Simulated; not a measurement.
The input, for the program:

```yaml
crystal:
  periodic: [false, false, false]
  atoms:
    - {symbol: As, position_ang: [0.000000, 0.000000, 1.174097]}
    - {symbol: Na, position_ang: [0.000000, 0.000000, -4.671206]}
    - {symbol: H, position_ang: [0.000000, 0.000000, 3.497109]}
basis:
  gaussian: {orbitals: 6-31G}
magnetization: {spin_polarized: false, initial_magnetization: 3}
correlation: {method: fic_mrcisd_q, electrons: outside_noble_gas, active_space: {window: {electrons: 5, orbitals: 5}, states: [{multiplicity: 4, irrep: Sigma, weights: [1]}]}}
```

```sh
$ dft run in.yaml --threads 1 --pin off --events-out ev --progress --plain --max-ram 2393MiB
```

Problem. One thing in this input was set wrong on purpose, beside settings that are merely unusual. What is the gravest fault, and what does the program do?

Solution. Irrep not in the group. How the run ends: stopped by an error.
```
691 factors; integrals over basis functions are off by at most 9.4e-8 eV
mean field evaluation 1: about -65202.7326 eV, gradient 4.4e0 eV
mean field evaluation 2: about -65202.7331 eV, gradient 4.4e0 eV
mean field evaluation 4: about -65203.2206 eV, gradient 7.3e-1 eV
mean field evaluation 8: about -65203.2268 eV, gradient 6.7e-4 eV
mean field -65203.22681325 eV, -2396.1743890524 hartree, gradient 2.2e-6 eV, S^2 3.750000; 0 other end points of the search recorded, 0 dependent functions left out
reference -65203.22681325 eV, -2396.1743890524 hartree; 24, 21 occupied and 20, 23 virtual orbitals, 691 factors
Error: the irrep Sigma is not accepted for these orbitals, which take A1, B1, B2, A2, or 1 to 4
```

Timing: the run behind this (3 atoms in its input) lasted 0.69 s of wall time on one thread of Arm Neoverse V1. The host was shared, so the time is rough. The program was a development build.
